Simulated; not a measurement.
## What a trial cell of Li3Ag2 relaxes into

Theory: DFT PBE, scalar-relativistic, plane waves, PAW. Cutoff 420 eV, Γ-centred k mesh, Gaussian smearing, no spin polarisation in the final step.

Li3Ag2 was placed on the A-type sesquioxide structure type (P-3m1, No. 164), with Ag in place of La, Li in place of O, at a guessed volume.

```
CELL_PARAMETERS angstrom
3.89742 0.00000 0.00000
-1.94871 3.37526 0.00000
0.00000 0.00000 6.06375
ATOMIC_POSITIONS crystal
Li 0.00000 0.00000 0.00000
Li 0.33333 0.66667 0.64500
Li 0.66667 0.33333 0.35500
Ag 0.33333 0.66667 0.24500
Ag 0.66667 0.33333 0.75500
```

Cell and atoms relax at zero pressure; the relaxation can't lower the symmetry of the start. After a coarse first stage the cell is made exact in the group found at 0.06 Å.

The zero of energy is the elements' standard structures at the same level; no fitted shifts are applied.

**Question.** What does it relax into?

**Answer.** It keeps P-3m1 (No. 164), but not the shape of the type it started on. Conventional cell: a = 4.511 Å, c = 5.479 Å. Li on Wyckoff site a (1 atom of the primitive cell) is coordinated by 6 Ag at 2.70 Å and 6 Li at 3.28 Å; around Li on Wyckoff site d (2 atoms of the primitive cell) lie 5 Ag at 2.70–2.90 Å, 3 Li at 3.01 Å and 3 Li at 3.28 Å; Ag has 8 Li at 2.70–2.90 Å and 3 Ag at 2.97 Å.

```
Li Ag
1.0
     4.51083    0.00000    0.00000
    -2.25541    3.90649    0.00000
     0.00000    0.00000    5.47912
Li Ag
3 2
Direct
  0.00000 0.00000 0.00000
  0.33333 0.66667 0.63705
  0.66667 0.33333 0.36295
  0.33333 0.66667 0.12992
  0.66667 0.33333 0.87008
```

**Question.** What are its volume, energy, density and gap?

**Answer.** The volume per atom is 19.31 Å³ and the density is 4.07 g/cm³. The energy over the elements is -0.12 eV/atom. The gap on the 12×12×8 mesh is 0 eV (a metal).

The final run used a 12×12×8 mesh on its 5-atom cell and 0.10 eV smearing. The k mesh leaves about 4 meV/atom of noise in metals. A structure relaxed within its symmetry needn't be a true minimum.

Cost: 3 runs of about 2.8 core-minutes in all, on AMD EPYC 7R43 (Zen 3) (shared hosts).